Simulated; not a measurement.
Input for the program: FCI/def2-SVP on Na2, a point of a bond scan (R = 2.444 Å).

Input:
```yaml
crystal:
  periodic: [false, false, false]
  atoms:
    - {symbol: Na, position_ang: [-0.00000000, -0.00000000, -1.52777963]}
    - {symbol: Na, position_ang: [0.00000000, 0.00000000, 0.91666778]}
basis:
  gaussian:
    orbitals: def2-SVP
magnetization: {spin_polarized: false}
correlation: {method: fci, electrons: outside_noble_gas}
```

Output:

```
WARN dft: RAYON_NUM_THREADS=2 ignored (pool sized by the plan → 2); use --threads N
Functional definition: HF
integrals: 0.01 GiB planned
416 factors; integrals over basis functions are off by at most 1.3e-7 eV
mean field: 0.06 GiB planned
mean field evaluation 1: about -8804.6721 eV, gradient 1.4e0 eV
mean field evaluation 2: about -8804.6743 eV, gradient 1.4e0 eV
mean field evaluation 4: about -8804.7089 eV, gradient 3.8e-2 eV
mean field evaluation 8: about -8804.7088 eV, gradient 9.3e-7 eV
mean field -8804.70882479 eV, -323.5670812651 hartree, gradient 9.4e-7 eV, S^2 0.000000; 0 other end points of the search recorded, 0 dependent functions left out; unrestricted orbitals would lower it
10 core orbitals not correlated
reference -8804.70882479 eV, -323.5670812651 hartree; 1, 1 occupied and 19, 19 virtual orbitals, 416 factors
configuration interaction: 0.01 GiB planned
state -8805.42189526 eV, -323.5932861216 hartree
Total energy: -8805.42189526 eV, -323.5932861216 hartree
```

The calculation finished and met its thresholds.

Cost: around 0.14 core-seconds (rough).
